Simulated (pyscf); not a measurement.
## Four-centre exchange: HO–W(F)(F)(F)(F)–F + HCl → H₂O + F–W(F)(F)(F)(F)–Cl

Gas phase, singlet surface, charge 0. Bonds broken: O1–W2, Cl9–H10. Bonds formed: O1–H10, W2–Cl9. Structures and frequencies: ωB97X-D3(BJ)/def2-SVP in PySCF.

Transition state (Å):

```xyz
10

O      0.5833    -0.4569     0.6046
W     -1.1062     0.3004    -0.2027
F     -0.5165    -0.3414    -1.8384
F     -2.9051     0.3097     0.2271
F     -1.4952    -1.5102     0.0511
F     -1.6613     1.7124    -1.2552
F     -0.9282     1.3692     1.2840
H      0.7156    -1.4069     0.4652
Cl     1.1566     1.7392    -0.6594
H      1.3408     0.5268     0.0906
```

One imaginary mode, 741i cm⁻¹; descent along it reached the two sides named, in the forms told below.

```json
[
 {"bond": "O1–W2", "change": "breaks", "reactant side (Å)": "1.806", "saddle": "2.020", "product side": "2.299"},
 {"bond": "Cl9–H10", "change": "breaks", "reactant side (Å)": "1.393", "saddle": "1.437", "product side": "2.464"},
 {"bond": "O1–H10", "change": "forms", "reactant side (Å)": "3.2", "saddle": "1.344", "product side": "0.971"},
 {"bond": "W2–Cl9", "change": "forms", "reactant side (Å)": "4.5", "saddle": "2.7", "product side": "2.356"}
]
```

Electronic energies relative to the separated reactants (kcal/mol):

| level | barrier | reaction energy | reverse barrier |
|---|---|---|---|
| ωB97X-D3(BJ)/def2-TZVP | 22.2 | +2.3 | 19.9 |
| PBE/def2-TZVP | 19.6 | +2.7 | 17.0 |
| r²SCAN/def2-TZVP | 18.5 | +3.8 | 14.7 |
| B3LYP-D3(BJ)/def2-TZVP | 23.5 | +4.4 | 19.1 |
| PBE0-D3(BJ)/def2-TZVP | 20.5 | +3.7 | 16.8 |
| M06-2X/def2-TZVP | 21.7 | +6.2 | 15.5 |
| ωB97M-D3(BJ)/def2-TZVP | 24.5 | +5.9 | 18.6 |
| HF/def2-TZVP | 43.2 | +9.7 | 33.5 |

With ωB97M-D3(BJ)/def2-TZVP energies and thermal terms (ideal gas, 1 atm, RRHO with modes under 100 cm⁻¹ raised to 100, one conformer, R ln 2 for chiral ones without a mode under 150 cm⁻¹), in kcal/mol:

```csv
T (K),ΔH‡,ΔG‡,ΔH,ΔG
298,24.3,35.8,+7.7,+7.7
600,23.9,47.6,+7.3,+7.9
900,24.1,59.4,+6.7,+8.3
1200,24.5,71.2,+6.2,+8.9
```

On the product side the descent ends in an adduct with a O–W contact, 1.3 kcal/mol over the separated species and 18.6 kcal/mol under the saddle at ωB97X-D3(BJ)/def2-TZVP. What is counted as broken (O–W) persists as a longer contact in the product adduct; parting that adduct is a step of its own. This is the saddle that the search found; another between the same sides may lie lower. Elements past Kr carry the def2 core potentials, without spin-orbit coupling.
